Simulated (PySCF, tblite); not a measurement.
# C2H4OS: metal-cation adducts, part 2 of 4

tblite 0.8.0 and PySCF 2.14.0. Atoms count from 0. The steps go on from the part before.

## (12) Infrared spectrum with GFN2-xTB

What the job is given:

```
{"job": {"kind": "ir", "xc": "GFN2-xTB", "basis": "xTB"}, "charge": 1, "multiplicity": 1}
C     -0.743512    -0.312712    -0.048766
C      0.354686     0.643816    -0.107898
O      0.355899     1.834495    -0.060804
S      2.079147    -0.110706    -0.378200
H     -1.684157     0.196923     0.156988
H     -0.556816    -1.082194     0.700177
H     -0.811108    -0.832398    -1.007839
H      2.234686    -0.530126     0.879945
Ag     2.775163     2.434066    -0.309528
```

Output:

```text
mode    cm-1     km/mol
  1      66.1     11.99
  2     102.5      2.21
  3     113.2      0.41
  4     158.5      3.09
  5     294.4     48.12
  6     309.1      3.39
  7     445.5      1.14
  8     455.3     10.01
  9     568.7     99.13
 10     712.0     30.32
 11     965.3     19.18
 12     989.8      3.70
 13    1078.6    255.89
 14    1335.5    140.07
 15    1370.5     44.42
 16    1390.6     34.03
 17    1781.5    418.14
 18    2386.1     37.08
 19    2981.4     26.96
 20    3018.9     29.79
 21    3035.7      6.97
ZPE 140.917  H(298)-E 163.050  G(298)-E 53.853 kJ/mol  S 366.25 J/(mol K)
```

The strongest bands and the atoms that carry them (share of the mass-weighted mode):

```csv
cm⁻¹,km/mol,atoms
294,48.1,"H7 78 %, S3 10 %"
569,99.1,"C1 34 %, O2 30 %, C0 14 %, H4 13 %"
1079,255.9,"C1 37 %, H4 31 %, C0 24 %"
1336,140.1,"H6 39 %, H5 39 %, C0 14 %"
1370,44.4,"H4 51 %, H6 32 %, H5 12 %"
1391,34.0,"H5 37 %, H4 36 %, H6 15 %, C0 11 %"
1782,418.1,"C1 62 %, O2 36 %"
2386,37.1,H7 97 %
```

## (13) Geometry optimisation at PBE0-D3(BJ)/def2-SVP

This step treats C₂H₄AgOS+, `CC(=O)S.[Ag+]`.

Settings changed since step 12:

```diff
@@ -1,2 +1,2 @@
-{"job": {"kind": "ir", "xc": "GFN2-xTB", "basis": "xTB"}, "charge": 1, "multiplicity": 1}
+{"job": {"xc": "PBE0", "basis": "def2-SVP", "d3": "d3bj", "grid": 1, "kind": "geom"}, "charge": 1, "multiplicity": 1}
 C     -0.743512    -0.312712    -0.048766
```

Output:

```text
step   0  E = -698.20467294  max force = 0.019907
step   1  E = -698.20628823  max force = 0.005153
step   2  E = -698.20651360  max force = 0.000781
step   3  E = -698.20658373  max force = 0.000943
step   4  E = -698.20657445  max force = 0.001343
step   5  E = -698.20656000  max force = 0.000551
step   6  E = -698.20656519  max force = 0.000414
step   7  E = -698.20656900  max force = 0.000577
step   8  E = -698.20657285  max force = 0.000448
step   9  E = -698.20657576  max force = 0.000272
step  10  E = -698.20657676  max force = 0.000183
step  11  E = -698.20657654  max force = 0.000138
step  12  E = -698.20657633  max force = 0.000127
optimisation converged
```

Run time: 54 s. Hardware: 1 thread of Arm Neoverse V2, shared host.

The steps of the relaxation:

```csv
step,energy from step 0 (eV),largest force component (eV/Å)
0,0.0000,1.0237
1,-0.0440,0.2650
2,-0.0501,0.0402
3,-0.0520,0.0485
4,-0.0517,0.0691
5,-0.0513,0.0283
6,-0.0515,0.0213
7,-0.0516,0.0297
8,-0.0517,0.0230
9,-0.0518,0.0140
10,-0.0518,0.0094
11,-0.0518,0.0071
12,-0.0518,0.0065
```

Close pairs (by a distance rule), those that changed most:

```csv
bond,before (Å),after (Å),change (Å)
O2–Ag8,2.505,2.669,+0.164
S3–Ag8,2.639,2.538,-0.102
C0–C1,1.458,1.481,+0.023
S3–H7,1.335,1.355,+0.020
C0–H5,1.090,1.100,+0.010
C0–H6,1.093,1.103,+0.010
C0–H4,1.089,1.098,+0.008
C1–S3,1.902,1.897,-0.005
```

The next job starts from the end point, and lists it.

```csv
at the end point,value
point group (found at 0.08 Å tolerance),C1
"rotational constants (GHz, main isotopes)","5.376, 1.202, 0.997"
```

## (14) Single point (C2H4AgOS+): PBE0-D3(BJ)/def2-TZVP

Geometry: PBE0-D3(BJ)/def2-SVP.

What the job is given:

```
{"job": {"kind": "sp", "xc": "PBE0", "basis": "def2-TZVP", "d3": "d3bj", "grid": 2}, "charge": 1, "multiplicity": 1}
C     -0.789944    -0.192218    -0.139517
C      0.399962     0.688748    -0.167340
O      0.443658     1.879479    -0.197761
S      2.076592    -0.192579    -0.270196
H     -1.689374     0.419996     0.005307
H     -0.702823    -0.949432     0.654052
H     -0.851755    -0.734044    -1.097879
H      2.032586    -0.783282     0.949002
Ag     3.088336     2.108062     0.080387
```

Output:

```text
coarse grid: 39952 points
cycle   1  E = -695.7983857150  dE = -7.399e+00  |g| = 3.632e+00  |ddm| = 7.365e+00
cycle   2  E = -656.6365685034  dE =  3.916e+01  |g| = 8.423e+00  |ddm| = 2.320e+01
cycle   3  E = -696.1964595743  dE = -3.956e+01  |g| = 2.414e+00  |ddm| = 2.306e+01
cycle   4  E = -698.0425837649  dE = -1.846e+00  |g| = 1.493e+00  |ddm| = 4.795e+00
cycle   5  E = -698.4266256254  dE = -3.840e-01  |g| = 7.066e-01  |ddm| = 1.487e+00
cycle   6  E = -698.5207077429  dE = -9.408e-02  |g| = 4.065e-01  |ddm| = 8.200e-01
cycle   7  E = -698.5488673728  dE = -2.816e-02  |g| = 1.195e-01  |ddm| = 2.719e-01
cycle   8  E = -698.5516337854  dE = -2.766e-03  |g| = 3.587e-02  |ddm| = 9.569e-02
cycle   9  E = -698.5519177224  dE = -2.839e-04  |g| = 5.567e-03  |ddm| = 2.901e-02
cycle  10  E = -698.5519249972  dE = -7.275e-06  |g| = 1.467e-03  |ddm| = 4.996e-03
final grid: 81304 points
cycle  11  E = -698.5519973282  dE = -2.736e-08  |g| = 1.802e-03  |ddm| = 3.283e-03
cycle  12  E = -698.5519962394  dE =  1.089e-06  |g| = 3.076e-03  |ddm| = 2.638e-03
cycle  13  E = -698.5519978874  dE = -1.648e-06  |g| = 5.640e-04  |ddm| = 1.829e-03
cycle  14  E = -698.5519979521  dE = -6.478e-08  |g| = 4.095e-05  |ddm| = 3.425e-04
cycle  15  E = -698.5519979526  dE = -4.303e-10  |g| = 2.002e-05  |ddm| = 5.014e-05
converged SCF energy = -698.5519979526
```

It took 7.7 s on 1 thread of Arm Neoverse V2, shared host; peak memory 0.68 GiB.

## (15) Geometry optimisation with GFN2-xTB

This step treats C₂H₄AlOS+, `CC(=O)S.[Al+]`.

What the job is given:

```
{"job": {"kind": "relax", "xc": "GFN2-xTB", "basis": "xTB"}, "charge": 1, "multiplicity": 1}
C     -0.718800    -0.419900     0.008800
C      0.107400     0.826100    -0.170700
O     -0.291600     1.902300    -0.382900
S      1.894000     0.608100     0.015400
H     -1.790600    -0.131300    -0.097800
H     -0.594600    -0.861200     0.999700
H     -0.463700    -1.162200    -0.750900
H      1.892600    -0.725600     0.282400
Al     0.295300     1.891000     1.569800
```

Output:

```text
step      E/eV     max force
  0    -386.08146    6.900
  1    -386.37039    4.403
  2    -386.63826    2.944
  3    -387.01123    1.868
  4    -387.18068    1.261
  5    -387.30750    1.871
  6    -387.39286    1.340
  7    -387.52853    1.131
  8    -387.57668    1.119
  9    -387.67830    0.775
 10    -387.72383    0.889
 11    -387.78249    0.792
 12    -387.85446    0.849
 13    -387.93282    1.179
 14    -388.06069    1.478
 15    -388.15958    1.292
 16    -388.22979    0.698
 17    -388.24844    1.420
 18    -388.29494    0.508
 19    -388.31119    0.403
 20    -388.33441    0.292
 21    -388.34525    0.279
 22    -388.35793    0.259
 23    -388.36492    0.231
 24    -388.37309    0.243
 25    -388.38055    0.272
 26    -388.38832    0.260
 27    -388.39525    0.241
 28    -388.40023    0.181
 29    -388.40314    0.153
 30    -388.40503    0.127
 31    -388.40634    0.114
 32    -388.40737    0.085
 33    -388.40824    0.081
 34    -388.40898    0.081
 35    -388.40958    0.068
 36    -388.41001    0.056
 37    -388.41034    0.057
 38    -388.41066    0.049
 39    -388.41102    0.056
 40    -388.41129    0.042
 41    -388.41146    0.038
 42    -388.41159    0.045
 43    -388.41177    0.049
 44    -388.41200    0.052
 45    -388.41223    0.049
 46    -388.41239    0.034
 47    -388.41246    0.017
 48    -388.41248    0.008
 49    -388.38794    0.786
 50    -388.40616    0.377
 51    -388.41256    0.219
 52    -388.41335    0.120
 53    -388.41378    0.040
 54    -388.41384    0.031
 55    -388.41390    0.017
 56    -388.41392    0.014
 57    -388.41393    0.009
```

Along the way: (not every step is listed)

```csv
step,energy from step 0 (eV),largest force (eV/Å)
0,0.0000,6.9001
1,-0.2889,4.4028
2,-0.5568,2.9444
3,-0.9298,1.8682
4,-1.0992,1.2611
5,-1.2260,1.8707
6,-1.3114,1.3404
7,-1.4471,1.1305
8,-1.4952,1.1187
12,-1.7730,0.8491
16,-2.1483,0.6976
20,-2.2529,0.2924
24,-2.2916,0.2430
28,-2.3188,0.1805
32,-2.3259,0.0855
36,-2.3286,0.0562
40,-2.3298,0.0425
44,-2.3305,0.0520
48,-2.3310,0.0075
52,-2.3319,0.1203
53,-2.3323,0.0402
54,-2.3324,0.0312
55,-2.3324,0.0171
56,-2.3325,0.0142
57,-2.3325,0.0086
```

Close pairs (by a distance rule), those that changed most:

```csv
bond,before (Å),after (Å),change (Å)
S3–Al8,2.573,4.004,+1.432
C1–Al8,2.049,2.969,+0.920
O2–Al8,2.039,1.707,-0.332
C1–O2,1.167,1.289,+0.122
C1–S3,1.809,1.697,-0.112
C0–C1,1.506,1.473,-0.033
C0–H4,1.115,1.092,-0.023
S3–H7,1.360,1.343,-0.017
```

The end geometry stands in the next job.

## (16) Vibrational analysis with GFN2-xTB

What the job is given:

```
{"job": {"kind": "ir", "xc": "GFN2-xTB", "basis": "xTB"}, "charge": 1, "multiplicity": 1}
C     -0.690719    -0.484303    -0.012826
C      0.338595     0.559379     0.131543
O      0.001645     1.739502     0.527078
S      1.993971     0.286346    -0.123670
H     -1.580129    -0.066293    -0.488958
H     -1.005459    -0.813505     0.982971
H     -0.342997    -1.349457    -0.569872
H      1.922126    -1.023004    -0.413235
Al    -0.343668     3.122499     1.465894
```

Output:

```text
mode    cm-1     km/mol
  1     -43.5      2.95
  2     113.3      2.08
  3     153.1     23.54
  4     306.0      3.84
  5     399.1     36.70
  6     455.1      7.51
  7     507.2      1.00
  8     540.0      7.58
  9     769.0     12.89
 10     867.1     25.12
 11     959.9     22.94
 12    1025.8      6.37
 13    1171.3    222.54
 14    1332.7     69.79
 15    1354.0     81.15
 16    1387.4      8.54
 17    1424.3     28.23
 18    2357.3     27.81
 19    2953.2     17.44
 20    3002.9     19.89
 21    3061.2      6.22
ZPE 144.650  H(298)-E 164.729  G(298)-E 62.847 kJ/mol  S 341.71 J/(mol K)
```

The strongest bands and the atoms that carry them (share of the mass-weighted mode):

```csv
cm⁻¹,km/mol,atoms
153,23.5,"O2 54 %, Al8 20 %"
399,36.7,"H7 72 %, C1 13 %"
867,25.1,H7 84 %
1171,222.5,"C1 64 %, C0 16 %"
1333,69.8,"C1 57 %, O2 26 %"
1354,81.2,"H5 36 %, H4 33 %, H6 16 %"
1424,28.2,"H4 42 %, H6 36 %, C0 12 %"
2357,27.8,H7 97 %
```

## (17) Geometry optimisation at PBE0-D3(BJ)/def2-SVP

This step treats C₂H₄AlOS+, `CC(=O)S.[Al+]`.

Settings changed since step 16:

```diff
@@ -1,2 +1,2 @@
-{"job": {"kind": "ir", "xc": "GFN2-xTB", "basis": "xTB"}, "charge": 1, "multiplicity": 1}
+{"job": {"xc": "PBE0", "basis": "def2-SVP", "d3": "d3bj", "grid": 1, "kind": "geom"}, "charge": 1, "multiplicity": 1}
 C     -0.690719    -0.484303    -0.012826
```

Output:

```text
step   0  E = -793.49618992  max force = 0.067988
step   1  E = -793.50583795  max force = 0.014217
step   2  E = -793.50621300  max force = 0.003124
step   3  E = -793.50624107  max force = 0.002640
step   4  E = -793.50625344  max force = 0.001244
step   5  E = -793.50626993  max force = 0.000888
step   6  E = -793.50628753  max force = 0.000810
step   7  E = -793.50630690  max force = 0.001106
step   8  E = -793.50632974  max force = 0.001656
step   9  E = -793.50635348  max force = 0.001968
step  10  E = -793.50637193  max force = 0.001431
step  11  E = -793.50638299  max force = 0.000331
optimisation converged
```

Wall time 29 s (1 thread of Arm Neoverse V2, shared host).

Along the way:

```csv
step,energy from step 0 (eV),largest force component (eV/Å)
0,0.0000,3.4961
1,-0.2625,0.7311
2,-0.2727,0.1606
3,-0.2735,0.1358
4,-0.2738,0.0640
5,-0.2743,0.0457
6,-0.2748,0.0417
7,-0.2753,0.0569
8,-0.2759,0.0852
9,-0.2766,0.1012
10,-0.2771,0.0736
11,-0.2774,0.0170
```

Close pairs (by a distance rule), those that changed most:

```csv
bond,before (Å),after (Å),change (Å)
O2–Al8,1.707,1.896,+0.189
C1–O2,1.289,1.256,-0.034
C1–S3,1.697,1.713,+0.016
C0–C1,1.473,1.484,+0.011
C0–H4,1.092,1.102,+0.010
S3–H7,1.343,1.352,+0.009
C0–H5,1.095,1.104,+0.009
C0–H6,1.086,1.095,+0.009
```

The next job starts from the end point, and lists it.

```csv
at the end point,value
point group (found at 0.08 Å tolerance),C1
"rotational constants (GHz, main isotopes)","5.697, 1.730, 1.339"
```

## (18) Single point (C₂H₄AlOS+): PBE0-D3(BJ)/def2-TZVP

Geometry: PBE0-D3(BJ)/def2-SVP.

What the job is given:

```
{"job": {"kind": "sp", "xc": "PBE0", "basis": "def2-TZVP", "d3": "d3bj", "grid": 2}, "charge": 1, "multiplicity": 1}
C     -0.728137    -0.472921    -0.019020
C      0.367730     0.492052     0.246475
O      0.126297     1.547944     0.881751
S      1.986962     0.240068    -0.252814
H     -1.578715     0.073703    -0.456150
H     -1.070629    -0.869393     0.952367
H     -0.441804    -1.305203    -0.670099
H      1.787969    -0.946523    -0.869067
Al    -0.176864     3.223322     1.716681
```

Output:

```text
coarse grid: 8992 points
cycle   1  E = -793.8085722432  dE =  7.967e-01  |g| = 7.183e-01  |ddm| = 2.233e+00
cycle   2  E = -793.5495893787  dE =  2.590e-01  |g| = 1.385e+00  |ddm| = 1.054e+00
cycle   3  E = -793.8991046730  dE = -3.495e-01  |g| = 1.470e-01  |ddm| = 7.518e-01
cycle   4  E = -793.9031106317  dE = -4.006e-03  |g| = 7.434e-02  |ddm| = 1.563e-01
cycle   5  E = -793.9043232038  dE = -1.213e-03  |g| = 2.119e-02  |ddm| = 5.591e-02
cycle   6  E = -793.9044248768  dE = -1.017e-04  |g| = 5.345e-03  |ddm| = 1.666e-02
cycle   7  E = -793.9044325433  dE = -7.666e-06  |g| = 1.008e-03  |ddm| = 4.949e-03
final grid: 78752 points
cycle   8  E = -793.9012413524  dE = -2.798e-05  |g| = 1.065e-02  |ddm| = 3.267e-02
cycle   9  E = -793.9012128675  dE =  2.848e-05  |g| = 1.567e-02  |ddm| = 1.456e-02
cycle  10  E = -793.9012624559  dE = -4.959e-05  |g| = 1.990e-03  |ddm| = 8.931e-03
cycle  11  E = -793.9012631791  dE = -7.232e-07  |g| = 3.661e-04  |ddm| = 1.298e-03
cycle  12  E = -793.9012632077  dE = -2.857e-08  |g| = 1.888e-04  |ddm| = 3.900e-04
cycle  13  E = -793.9012632158  dE = -8.097e-09  |g| = 3.752e-05  |ddm| = 1.323e-04
converged SCF energy = -793.9012632158
```

Run time: 5.7 s. Hardware: 1 thread of Arm Neoverse V2, shared host; peak memory 0.63 GiB.

## (19) Relaxing the molecule with GFN2-xTB

This step treats C2H4AlOS+, `CC(=O)S.[Al+]`.

What the job is given:

```
{"job": {"kind": "relax", "xc": "GFN2-xTB", "basis": "xTB"}, "charge": 1, "multiplicity": 1}
C     -0.718800    -0.419900     0.008800
C      0.107400     0.826100    -0.170700
O     -0.291600     1.902300    -0.382900
S      1.894000     0.608100     0.015400
H     -1.790600    -0.131300    -0.097800
H     -0.594600    -0.861200     0.999700
H     -0.463700    -1.162200    -0.750900
H      1.892600    -0.725600     0.282400
Al     3.771100     2.049500    -0.069000
```

Output:

```text
step      E/eV     max force
  0    -386.07898    2.518
  1    -386.18210    2.049
  2    -386.25780    1.466
  3    -386.27727    0.448
  4    -386.28792    0.415
  5    -386.30133    0.312
  6    -386.30823    0.290
  7    -386.31870    0.331
  8    -386.32871    0.308
  9    -386.33703    0.245
 10    -386.34244    0.194
 11    -386.34769    0.222
 12    -386.35385    0.216
 13    -386.35999    0.213
 14    -386.36564    0.216
 15    -386.37137    0.274
 16    -386.37936    0.326
 17    -386.39201    0.489
 18    -386.40935    0.558
 19    -386.42410    0.471
 20    -386.43499    0.303
 21    -386.44668    0.453
 22    -386.45414    0.297
 23    -386.45832    0.163
 24    -386.46087    0.137
 25    -386.46291    0.166
 26    -386.46556    0.147
 27    -386.46716    0.092
 28    -386.46818    0.077
 29    -386.46910    0.127
 30    -386.47048    0.158
 31    -386.47260    0.150
 32    -386.47541    0.163
 33    -386.47848    0.165
 34    -386.48159    0.165
 35    -386.48475    0.172
 36    -386.48739    0.114
 37    -386.48895    0.088
 38    -386.48971    0.070
 39    -386.49018    0.055
 40    -386.49046    0.035
 41    -386.49057    0.025
 42    -386.49061    0.021
 43    -386.49064    0.014
 44    -386.49067    0.014
 45    -386.49068    0.005
```

The steps of the relaxation: (not every step is listed)

```csv
step,energy from step 0 (eV),largest force (eV/Å)
0,0.0000,2.5177
1,-0.1031,2.0489
2,-0.1788,1.4664
3,-0.1983,0.4482
4,-0.2089,0.4146
5,-0.2224,0.3118
6,-0.2292,0.2896
7,-0.2397,0.3307
8,-0.2497,0.3084
11,-0.2687,0.2217
14,-0.2867,0.2157
17,-0.3130,0.4890
20,-0.3560,0.3029
23,-0.3793,0.1634
26,-0.3866,0.1469
29,-0.3901,0.1273
32,-0.3964,0.1631
35,-0.4058,0.1723
38,-0.4107,0.0705
40,-0.4115,0.0347
41,-0.4116,0.0251
42,-0.4116,0.0206
43,-0.4117,0.0140
44,-0.4117,0.0142
45,-0.4117,0.0052
```

Close pairs (by a distance rule), those that changed most:

```csv
bond,before (Å),after (Å),change (Å)
C1–S3,1.809,2.128,+0.319
S3–Al8,2.368,2.265,-0.103
C0–C1,1.506,1.444,-0.062
C0–H4,1.115,1.093,-0.023
S3–H7,1.360,1.343,-0.017
C1–O2,1.167,1.151,-0.017
C0–H6,1.092,1.090,-0.002
C0–H5,1.092,1.090,-0.002
```

The end geometry stands in the next job.

## (20) Vibrational analysis with GFN2-xTB

What the job is given:

```
{"job": {"kind": "ir", "xc": "GFN2-xTB", "basis": "xTB"}, "charge": 1, "multiplicity": 1}
C     -0.747309    -0.417757     0.007614
C     -0.250140     0.921986    -0.201435
O     -0.609075     1.991192    -0.429650
S      1.869792     0.882712    -0.020752
H     -1.836862    -0.403212    -0.071684
H     -0.462330    -0.785469     0.993305
H     -0.341331    -1.100087    -0.739467
H      2.111900    -0.413782     0.231658
Al     4.071230     1.410231     0.065511
```

Output:

```text
mode    cm-1     km/mol
  1      63.0      0.01
  2      83.8      4.52
  3     115.1     38.37
  4     156.5      9.21
  5     235.3     26.49
  6     288.2     15.98
  7     394.2    147.36
  8     450.7      0.71
  9     461.0     49.64
 10     628.6     46.52
 11     973.6     23.21
 12     982.3     11.94
 13    1029.6    435.69
 14    1339.6    103.73
 15    1372.7     47.54
 16    1386.0     24.05
 17    2047.2    654.56
 18    2291.6     22.62
 19    2996.0     21.09
 20    3010.4     12.21
 21    3020.5     31.38
ZPE 139.519  H(298)-E 162.490  G(298)-E 54.883 kJ/mol  S 360.92 J/(mol K)
```

The strongest bands and the atoms that carry them (share of the mass-weighted mode):

```csv
cm⁻¹,km/mol,atoms
115,38.4,"H7 42 %, S3 20 %, H6 11 %, H5 11 %"
394,147.4,"Al8 36 %, S3 32 %, H7 12 %, C1 12 %"
461,49.6,"O2 26 %, C1 24 %, S3 18 %, Al8 10 %"
629,46.5,H7 80 %
1030,435.7,"H4 39 %, C0 25 %, C1 24 %"
1340,103.7,"H6 37 %, H5 37 %, C0 17 %"
1373,47.5,"H4 53 %, H6 22 %, H5 19 %"
2047,654.6,"C1 62 %, O2 37 %"
```

## (21) Optimising the geometry at PBE0-D3(BJ)/def2-SVP

This step treats C₂H₄AlOS+, `CC(=O)S.[Al+]`.

Settings changed since step 20:

```diff
@@ -1,2 +1,2 @@
-{"job": {"kind": "ir", "xc": "GFN2-xTB", "basis": "xTB"}, "charge": 1, "multiplicity": 1}
+{"job": {"xc": "PBE0", "basis": "def2-SVP", "d3": "d3bj", "grid": 1, "kind": "geom"}, "charge": 1, "multiplicity": 1}
 C     -0.747309    -0.417757     0.007614
```

Output:

```text
step   0  E = -793.45716844  max force = 0.030428
step   1  E = -793.46494823  max force = 0.006945
step   2  E = -793.46639830  max force = 0.004356
step   3  E = -793.46728970  max force = 0.003421
step   4  E = -793.46748184  max force = 0.001610
step   5  E = -793.46756037  max force = 0.001067
step   6  E = -793.46763533  max force = 0.001037
step   7  E = -793.46770937  max force = 0.000923
step   8  E = -793.46772556  max force = 0.001033
step   9  E = -793.46782172  max force = 0.002296
step  10  E = -793.45634925  max force = 0.037935
step  11  E = -793.46743674  max force = 0.014272
step  12  E = -793.46826452  max force = 0.005096
step  13  E = -793.46868980  max force = 0.005048
step  14  E = -793.46941574  max force = 0.003960
step  15  E = -793.47075268  max force = 0.014602
step  16  E = -793.47147837  max force = 0.019326
step  17  E = -793.47458364  max force = 0.018809
step  18  E = -793.47829578  max force = 0.045965
step  19  E = -793.48008586  max force = 0.025249
step  20  E = -793.47950616  max force = 0.029024
step  21  E = -793.48021170  max force = 0.029206
step  22  E = -793.48212402  max force = 0.039483
step  23  E = -793.48444818  max force = 0.029853
step  24  E = -793.48906135  max force = 0.013012
step  25  E = -793.49032814  max force = 0.013702
step  26  E = -793.48663985  max force = 0.071201
step  27  E = -793.49026060  max force = 0.044101
step  28  E = -793.49219710  max force = 0.036927
step  29  E = -793.49571833  max force = 0.008237
step  30  E = -793.49583883  max force = 0.014489
step  31  E = -793.49741078  max force = 0.008731
step  32  E = -793.49827825  max force = 0.007603
step  33  E = -793.49938026  max force = 0.008355
step  34  E = -793.49996036  max force = 0.011414
step  35  E = -793.50025171  max force = 0.006508
step  36  E = -793.50067238  max force = 0.004279
step  37  E = -793.50072351  max force = 0.006125
step  38  E = -793.50088262  max force = 0.005382
step  39  E = -793.50105369  max force = 0.005502
step  40  E = -793.50096746  max force = 0.006466
step  41  E = -793.50114388  max force = 0.005707
step  42  E = -793.50128414  max force = 0.004998
step  43  E = -793.50138213  max force = 0.004508
step  44  E = -793.50151155  max force = 0.005643
step  45  E = -793.50166254  max force = 0.005509
optimisation not converged
```

Run time: 2 min. Hardware: 1 thread of Arm Neoverse V2, shared host.

The steps of the relaxation: (not every step is listed) (the energy doesn't fall at every step)

```csv
step,energy from step 0 (eV),largest force component (eV/Å)
0,0.0000,1.5647
1,-0.2117,0.3571
2,-0.2512,0.2240
3,-0.2754,0.1759
4,-0.2806,0.0828
5,-0.2828,0.0549
6,-0.2848,0.0533
7,-0.2868,0.0475
8,-0.2873,0.0531
11,-0.2794,0.7339
14,-0.3333,0.2036
17,-0.4739,0.9672
20,-0.6078,1.4925
23,-0.7423,1.5351
26,-0.8020,3.6613
29,-1.0490,0.4236
32,-1.1187,0.3910
35,-1.1724,0.3347
38,-1.1895,0.2768
40,-1.1918,0.3325
41,-1.1966,0.2935
42,-1.2004,0.2570
43,-1.2031,0.2318
44,-1.2066,0.2902
45,-1.2107,0.2833
```

Close pairs (by a distance rule), those that changed most:

```csv
bond,before (Å),after (Å),change (Å)
O2–Al8,4.742,1.970,-2.773
S3–Al8,2.265,3.453,+1.188
C1–S3,2.128,1.725,-0.403
C1–O2,1.151,1.254,+0.103
C0–C1,1.444,1.479,+0.035
C0–H5,1.090,1.102,+0.012
C0–H6,1.090,1.102,+0.012
S3–H7,1.343,1.352,+0.009
```

The next job starts from the end point, and lists it.

The optimisation stopped before it met its thresholds, so this geometry is not quite a stationary point, and what follows inherits that.

```csv
at the end point,value
point group (found at 0.08 Å tolerance),C1
"rotational constants (GHz, main isotopes)","4.982, 2.127, 1.515"
```

(Part 2 of 4 ends here.)
